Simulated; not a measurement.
C$_{3}$H$_{2}$F$_{2}$S (`FC1=CC(F)S1`). The species carries charge 0 and has multiplicity 1.

Z-matrix (Å, degrees):
```
C
F 1 1.357
S 1 1.868 2 114.2
C 1 1.494 2 116.4 3 -104.4
H 1 1.092 2 108.7 3 122.4
C 3 1.758 1 70.6 2 -121.7
H 4 1.079 1 130.3 2 -63.9
F 6 1.306 3 125.2 1 -174.6
```

Problem. What are the harmonic wavenumbers in cm⁻¹ at PBE0-D4/def2-TZVP (finite differences of forces, unscaled)? (An estimate is asked.)

Solution. Computed: 148, 303, 381, 477, 548, 594, 738, 759, 781, 1001, 1078, 1153, 1254, 1265, 1360, 1724, 3109, 3265.

Problem. Is this a minimum?

Solution. Yes, all 18 modes are real.

Problem. Give the ideal-gas thermochemistry at 298.15 K and 1 bar (rigid rotor, harmonic oscillator; point group C1, symmetry number 1).

Solution. Zero-point energy 119.2 kJ/mol; H(298) − E = 135.4 kJ/mol; entropy 313.3 J/(mol·K), of which translation 167.3, rotation 113.0, vibration 33.0; G(298) − E = 42.0 kJ/mol.

Problem. And at 400, 500, 600, 800 and 1000 K?

Solution. 
```csv
T (K),H − E (kJ/mol),S (J/mol/K),G − E (kJ/mol)
400,144.9,340.6,8.7
500,155.9,365.1,-26.6
600,168.1,387.3,-64.2
800,195.2,426.2,-145.7
1000,224.8,459.1,-234.3
```

Wall-clock times of runs on this molecule (8 atoms): PBE0-D4/def2-TZVP relaxation, 16 s; PBE0-D4/def2-TZVP vibrational analysis, 64 s. They ran on 4 threads of Intel Xeon 6975P-C. The hosts were shared, so the times are rough. The program was a development build.
